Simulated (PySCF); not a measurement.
**NMR data sheet: C₃H₆N₂**

* Formula: C3H6N2
* SMILES: CN(C)C#N
* InChI: InChI=1S/C3H6N2/c1-5(2)3-4/h1-2H3
* Point group of the computed structure: Cs
* Degrees of unsaturation: 2
* Carbon signals: 2
* Proton signals: 1

Molfile (atoms numbered from 1):
```
C3H6N2
     RDKit          3D

 11 10  0  0  0  0  0  0  0  0999 V2000
    1.2896    0.1838   -0.0974 C   0  0  0  0  0  0  0  0  0  0  0  0
   -0.1500    0.2718   -0.1751 N   0  0  0  0  0  0  0  0  0  0  0  0
   -0.8893   -0.9550    0.0110 C   0  0  0  0  0  0  0  0  0  0  0  0
   -0.7360    1.4178    0.0864 C   0  0  0  0  0  0  0  0  0  0  0  0
   -1.2565    2.4290    0.2492 N   0  0  0  0  0  0  0  0  0  0  0  0
    1.6464   -0.5101   -0.8619 H   0  0  0  0  0  0  0  0  0  0  0  0
    1.6206   -0.1758    0.8848 H   0  0  0  0  0  0  0  0  0  0  0  0
    1.7244    1.1653   -0.2776 H   0  0  0  0  0  0  0  0  0  0  0  0
   -0.7000   -1.3957    0.9974 H   0  0  0  0  0  0  0  0  0  0  0  0
   -1.9549   -0.7555   -0.0870 H   0  0  0  0  0  0  0  0  0  0  0  0
   -0.5890   -1.6729   -0.7557 H   0  0  0  0  0  0  0  0  0  0  0  0
  1  2  1  0
  2  3  1  0
  2  4  1  0
  4  5  3  0
  1  6  1  0
  1  7  1  0
  1  8  1  0
  3  9  1  0
  3 10  1  0
  3 11  1  0
M  END
```

- shielding tensors at PBE0/pcSseg-1 (GIAO)
- couplings computed with B3LYP/pcJ-1 (spin–dipole term only in couplings to heteroatoms)
- geometry: GFN2-xTB
- run in PySCF 2.14
- one computed conformer, gas phase, non-relativistic, rapidly exchanging positions averaged

Scale: $^{1}$H, $^{13}$C vs TMS; $^{15}$N against NH3 (reference shieldings calculated alike).

| carbon | δC, type | δH (multiplicity, J in Hz) | HMBC from (abs. J ≥ 3 Hz) | span of the C tensor (ppm) |
| --- | --- | --- | --- | --- |
| C1/C3 | 41.4, CH3 | 2.79 (s) | H6/H7/H8/H9/H10/H11 | 63 |
| C4 | 122.3, C | – | H6/H7/H8/H9/H10/H11 | 341 |

Other nuclei:
```json
{"atoms": "N5", "nucleus": "$^{15}$N", "environment": "nitrile nitrogen", "δ (ppm)": "243.8", "σ (ppm)": "24.0"}
{"atoms": "N2", "nucleus": "$^{15}$N", "environment": "nitrogen bonded to 3 C", "δ (ppm)": "30.1", "σ (ppm)": "237.6"}
```

Selected couplings (Hz, signed; the shortest-range and largest first, 30 at most; isotopes $^{13}$C, $^{1}$H, $^{15}$N): $^{1}J$(C1,H6) 143.1, $^{1}J$(N2,C4) -35.6, $^{1}J$(C4,N5) -20.7, $^{1}J$(C1,N2) -12.5, $^{2}J$(N2,N5) -3.2, $^{2}J$(C1,C4) 1.9.

- Carbon types of the structure: 1 × C, 2 × CH3, which accounts for all hydrogens.
- δC 122.3: nitrile carbon; typical of a nitrile.
- δC 41.4: methyl carbon bonded to N; the inductive effect lowers its shielding.
- δH 2.79: hydrogen on a methyl carbon bonded to N; its carbon carries N, hence the downfield position.

Shifts are as computed. Against solution values, carbons near 30 ppm lie about +3 ppm off and those near 130 ppm about +5 ppm. Of 1211 compounds with measured shifts, 218 miss one by over three times the rms of a fit or turn the order of signals round; such compounds aren't used in these exercises. Experimental scales use liquid or dissolved standards, which lie at an offset from isolated NH3 (liquid NH3: subtract about 20 ppm). Unscaled 15N shifts of sp2 nitrogen come out 20 to 40 ppm too high even then.

Wall-clock times with 11 atoms in the input: PBE0/pcSseg-1 NMR shielding, 5.4 s; B3LYP/pcJ-1 indirect spin-spin coupling, 12 s. They ran on one thread (processor not recorded). The times give a sense of scale, and aren't a controlled comparison.
